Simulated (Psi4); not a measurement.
# SiH4 (SMILES [H][Si]([H])([H])[H]) at CCSD(T)/heavy-aug-cc-pVTZ (Cholesky decomposition, Cholesky for correlation), part 2 of 2

Psi4 1.11.

### 3 The distorted shape at the same level

The input, calc.dat:

```
memory 1600 MB

molecule {
  Si    -0.961310    -0.007950     0.348584
  H     -0.950070    -0.027340     1.809374
  H      1.373450     0.011260    -0.497760
  H     -1.657950     1.188790    -0.117226
  H     -1.649600    -1.196400    -0.148996
  no_reorient
  no_com
}

set basis heavy-aug-cc-pVTZ
set scf_type cd
set freeze_core true
set cc_type cd

energy('ccsd(t)')
```

Started as:

```bash
$ psi4 -i calc.dat -o calc.out -n 1
```

calc.out:

```text
Psi4 1.11 release

   => Loading Basis Set <=

    Name: HEAVY-AUG-CC-PVTZ
    Role: ORBITAL
    Keyword: BASIS

         ---------------------------------------------------------
                                   SCF
                              RHF Reference
                        1 Threads,   1525 MiB Core
         ---------------------------------------------------------

  ==> Geometry <==

    Molecular point group: c1
    Full point group: C1

    Geometry (in Angstrom), charge = 0, multiplicity = 1:

       Center              X                  Y                   Z               Mass
    ------------   -----------------  -----------------  -----------------  -----------------
         SI          -0.961310000000    -0.007950000000     0.348584000000    27.976926534650
         H           -0.950070000000    -0.027340000000     1.809374000000     1.007825032230
         H            1.373450000000     0.011260000000    -0.497760000000     1.007825032230
         H           -1.657950000000     1.188790000000    -0.117226000000     1.007825032230
         H           -1.649600000000    -1.196400000000    -0.148996000000     1.007825032230

  Running in c1 symmetry.

  Rotational constants: A =      2.93910  B =      0.40953  C =      0.40952 [cm^-1]
  Rotational constants: A =  88112.05474  B =  12277.31852  C =  12277.02983 [MHz]
  Nuclear repulsion =   19.346993734437749

  Charge       = 0
  Multiplicity = 1
  Electrons    = 18
  Nalpha       = 9
  Nbeta        = 9

  ==> Algorithm <==

  SCF Algorithm Type is CD.
  DIIS enabled.
  MOM disabled.
  Fractional occupation disabled.
  Guess Type is SAD.
  Energy threshold   = 1.00e-08
  Density threshold  = 1.00e-08
  Integral threshold = 1.00e-12

  ==> Primary Basis <==

  Basis Set: HEAVY-AUG-CC-PVTZ
    Blend: HEAVY-AUG-CC-PVTZ
    Number of shells: 40
    Number of basis functions: 106
    Number of Cartesian functions: 119
    Spherical Harmonics?: true
    Max angular momentum: 3

  ==> Integral Setup <==

  ==> CDJK: Cholesky-decomposed J/K Matrices <==

    J tasked:                     Yes
    K tasked:                     Yes
    wK tasked:                     No
    Integrals threads:              1
    Memory [MiB]:                1144
    Algorithm:                   Core
    Integral Cache:              SAVE
    Schwarz Cutoff:             1E-12
    Cholesky tolerance:      1.00E-04
    No. Cholesky vectors:         453

  Minimum eigenvalue in the overlap matrix is 1.3783165574E-03.
  Reciprocal condition number of the overlap matrix is 2.4637341317E-04.
    Using symmetric orthogonalization.

  ==> Pre-Iterations <==

  SCF Guess: Superposition of Atomic Densities via on-the-fly atomic UHF (no occupation information).

   -------------------------
    Irrep   Nso     Nmo
   -------------------------
     A        106     106
   -------------------------
    Total     106     106
   -------------------------

  ==> Iterations <==

                        Total Energy        Delta E     RMS |[F,P]|

   @RHF iter SAD:  -290.53891533268256   -2.90539e+02   0.00000e+00
   @RHF iter   1:  -291.11032830759001   -5.71413e-01   1.51933e-03 DIIS/ADIIS
   @RHF iter   2:  -291.14135323893584   -3.10249e-02   5.61894e-04 DIIS/ADIIS
   @RHF iter   3:  -291.14481137124284   -3.45813e-03   1.74278e-04 DIIS/ADIIS
   @RHF iter   4:  -291.14550187356377   -6.90502e-04   1.38318e-05 DIIS
   @RHF iter   5:  -291.14550584398972   -3.97043e-06   3.65399e-06 DIIS
   @RHF iter   6:  -291.14550607558834   -2.31599e-07   6.62500e-07 DIIS
   @RHF iter   7:  -291.14550608659931   -1.10110e-08   1.30550e-07 DIIS
   @RHF iter   8:  -291.14550608705588   -4.56566e-10   2.32052e-08 DIIS
   @RHF iter   9:  -291.14550608706958   -1.36993e-11   3.92110e-09 DIIS
  Energy and wave function converged.

  ==> Post-Iterations <==

    Orbital Energies [Eh]
    ---------------------

    Doubly Occupied:

       1A    -68.836193     2A     -6.179773     3A     -4.285411
       4A     -4.285409     5A     -4.285372     6A     -0.737038
       7A     -0.515804     8A     -0.515763     9A     -0.356771

    Virtual:

      10A      0.024990    11A      0.059123    12A      0.059125
      13A      0.065074    14A      0.081055    15A      0.119482
      16A      0.119492    17A      0.147618    18A      0.147621
      19A      0.180109    20A      0.246661    21A      0.246676
      22A      0.259910    23A      0.372340    24A      0.372353
      25A      0.379992    26A      0.431379    27A      0.431389
      28A      0.444858    29A      0.457732    30A      0.459805
      31A      0.459813    32A      0.465207    33A      0.469997
      34A      0.470006    35A      0.487091    36A      0.570962
      37A      0.570963    38A      0.581783    39A      0.663168
      40A      0.854227    41A      0.861661    42A      0.861714
      43A      1.009080    44A      1.009124    45A      1.111311
      46A      1.135251    47A      1.165893    48A      1.165907
      49A      1.206710    50A      1.206714    51A      1.245610
      52A      1.247243    53A      1.247285    54A      1.348648
      55A      1.348738    56A      1.368846    57A      1.478746
      58A      1.494619    59A      1.494643    60A      1.561649
      61A      1.582438    62A      1.582462    63A      1.605447
      64A      1.678590    65A      1.839276    66A      1.839454
      67A      2.544149    68A      2.670315    69A      2.670376
      70A      2.800969    71A      3.101594    72A      3.268599
      73A      3.268672    74A      3.466366    75A      3.472821
      76A      3.472872    77A      3.514654    78A      3.514674
      79A      3.599706    80A      3.599730    81A      3.614984
      82A      3.626477    83A      3.626520    84A      3.697375
      85A      3.858907    86A      3.892516    87A      3.892700
      88A      3.972359    89A      3.992192    90A      3.992291
      91A      4.066136    92A      4.066143    93A      4.156331
      94A      4.266701    95A      4.271183    96A      4.298345
      97A      4.298383    98A      4.360358    99A      4.360435
     100A      4.428786   101A      4.553862   102A      4.553986
     103A      4.639856   104A      5.003979   105A      5.004220
     106A      5.643314

    Final Occupation by Irrep:
              A
    DOCC [     9 ]
    NA   [     9 ]
    NB   [     9 ]

  @RHF Final Energy:  -291.14550608706958

   => Energetics <=

    Nuclear Repulsion Energy =             19.3469937344377492
    One-Electron Energy =                -440.9899276509015067
    Two-Electron Energy =                 130.4974278293941552
    Total Energy =                       -291.1455060870695775

Computation Completed

Properties will be evaluated at   0.000000,   0.000000,   0.000000 [a0]

Properties computed using the SCF density matrix

 Multipole Moments:

 ------------------------------------------------------------------------------------
     Multipole            Electronic (a.u.)      Nuclear  (a.u.)        Total (a.u.)
 ------------------------------------------------------------------------------------

 L = 1.  Multiply by 2.5417464519 to convert [e a0] to [Debye]
 Dipole X            :         30.0759146          -30.8828681           -0.8069535
 Dipole Y            :          0.2483360           -0.2550941           -0.0067581
 Dipole Z            :        -10.9051322           11.1977007            0.2925684
 Magnitude           :                                                    0.8583798

 ------------------------------------------------------------------------------------

	total time  =          3 seconds =       0.05 minutes
  Constructing Basis Sets for FNOCC...

   => Loading Basis Set <=

    Name: (HEAVY-AUG-CC-PVTZ AUX)
    Role: JKFIT
    Keyword: DF_BASIS_SCF

   => Loading Basis Set <=

    Name: (HEAVY-AUG-CC-PVTZ AUX)
    Role: RIFIT
    Keyword: DF_BASIS_CC

        *******************************************************
        *                                                     *
        *                       DF-CCSD                       *
        *                 Density-fitted CCSD                 *
        *                                                     *
        *                                                     *
        *******************************************************

  ==> 3-index integrals <==

        Reading Cholesky vectors from disk ...
        Cholesky decomposition threshold: 1.00e-04
        Number of Cholesky vectors:            453

  ==> Memory <==

        Total memory available:              1.490 [GiB]
        CCSD memory requirements:            0.075 [GiB]
            3-index integrals:               0.033 [GiB]
            CCSD intermediates:              0.042 [GiB]
        (T) algorithm:                       0.002 [GiB] (low-memory)

  ==> Input parameters <==

        Freeze core orbitals?                 yes
        Use frozen natural orbitals?           no
        r_convergence:                  1.000e-07
        e_convergence:                  1.000e-06
        Number of DIIS vectors:                 8
        Number of frozen core orbitals:         5
        Number of active occupied orbitals:     4
        Number of active virtual orbitals:     97
        Number of frozen virtual orbitals:      0

  Begin singles and doubles coupled cluster iterations

   Iter  DIIS          Energy       d(Energy)          |d(T)|     time
      0   0 1   -0.1494860953   -0.1494860953    0.2587942569        1
      1   1 1   -0.1735991079   -0.0241130126    0.0783326972        0
      2   2 1   -0.1819552167   -0.0083561088    0.0391162550        1
      3   3 1   -0.1884375769   -0.0064823602    0.0222104337        1
      4   4 1   -0.1883411607    0.0000964163    0.0048930222        1
      5   5 1   -0.1884209538   -0.0000797931    0.0013597613        1
      6   6 1   -0.1883972220    0.0000237318    0.0003692110        1
      7   7 1   -0.1883960457    0.0000011763    0.0000995887        0
      8   8 1   -0.1883994387   -0.0000033930    0.0000271233        1
      9   8 2   -0.1883989445    0.0000004942    0.0000070740        1
     10   8 3   -0.1883989532   -0.0000000088    0.0000025918        1
     11   8 4   -0.1883989520    0.0000000013    0.0000008254        1
     12   8 5   -0.1883989821   -0.0000000301    0.0000002909        0
     13   8 6   -0.1883989916   -0.0000000095    0.0000000902        1

  CCSD iterations converged!

        T1 diagnostic:                        0.026078110133
        D1 diagnostic:                        0.070348481314

        OS MP2 correlation energy:           -0.135276902161
        SS MP2 correlation energy:           -0.014209193129
        MP2 correlation energy:              -0.149486095291
      * MP2 total energy:                  -291.294992182360

        OS CCSD correlation energy:          -0.172574767503
        SS CCSD correlation energy:          -0.015824224047
        CCSD correlation energy:             -0.188398991551
      * CCSD total energy:                 -291.333905078620

  Total time for CCSD iterations:      10.50 s (user)
                                        0.44 s (system)
                                          11 s (total)

  Time per iteration:                   0.81 s (user)
                                        0.03 s (system)
                                        0.85 s (total)

	total time  =         11 seconds =       0.18 minutes

        *******************************************************
        *                                                     *
        *                      CCSD(T)                        *
        *                                                     *
        *******************************************************

        Using low-memory algorithm.

        num_threads:                      1
        available memory:        1525.88 mb
        memory requirements:        2.35 mb

        Number of abc combinations: 156849

        Computing (T) correction...

        % complete  total time
              10.0         1 s
              20.0         1 s
              30.0         1 s
              40.0         2 s
              50.0         2 s
              60.0         2 s
              70.0         2 s
              80.0         3 s
              90.0         3 s

        (T) energy                            -0.006122328962

        CCSD(T) correlation energy            -0.194521320513
      * CCSD(T) total energy                -291.340027407582

	total time  =          3 seconds =       0.05 minutes

	total time  =          3 seconds =       0.05 minutes

    Psi4 run time: 0:00:17.53
```

It took 19 s on 1 thread of INTEL XEON PLATINUM 8581C at 2.30GHz (Emerald Rapids), shared host; peak memory 0.48 GiB.

### 4 What came out

The summary covers parts 1 to 2.

At CCSD(T)/heavy-aug-cc-pVTZ (Cholesky decomposition, Cholesky for correlation), 5 core orbitals frozen:

| quantity | value |
| --- | --- |
| first shape: total energy | -291.43753 Eh |
| first shape: HOMO energy (Hartree–Fock orbitals) | -13.30 eV |
| first shape: LUMO energy (Hartree–Fock orbitals) | 1.69 eV |
| first shape: HOMO–LUMO gap (Hartree–Fock orbitals) | 14.99 eV |
| first shape: correlation energy (5 core orbitals frozen) | -177.4 mEh |
| first shape: (T) correction | -3.86 mEh |
| first shape: T1 diagnostic | 0.011 |
| distorted shape: total energy | -291.34003 Eh |
| distorted shape: HOMO energy (Hartree–Fock orbitals) | -9.71 eV |
| distorted shape: LUMO energy (Hartree–Fock orbitals) | 0.68 eV |
| distorted shape: HOMO–LUMO gap (Hartree–Fock orbitals) | 10.39 eV |
| distorted shape: correlation energy (5 core orbitals frozen) | -194.5 mEh |
| distorted shape: (T) correction | -6.12 mEh |
| distorted shape: T1 diagnostic | 0.026 |
| energy change with the Si1–H3 bond stretched from 1.461 to 2.483 Å | 2.653 eV |

In words: One bond (distorted shape) is far stretched, which a spin-restricted single reference describes badly; perturbation theory on it can break down and give far too much correlation. With the Si1–H3 bond stretched from 1.461 to 2.483 Å the energy rises by 2.65 eV (61 kcal/mol). The first shape isn't relaxed at this level, so the change isn't measured from a minimum. A restricted reference can't describe the breaking bond well at this length. The triples (first shape) make up 2.2 % of the correlation energy. The T1 diagnostic (distorted shape) of 0.026 is above the customary mark for such species, so a single reference may not serve. The triples (distorted shape) make up 3.1 % of the correlation energy.
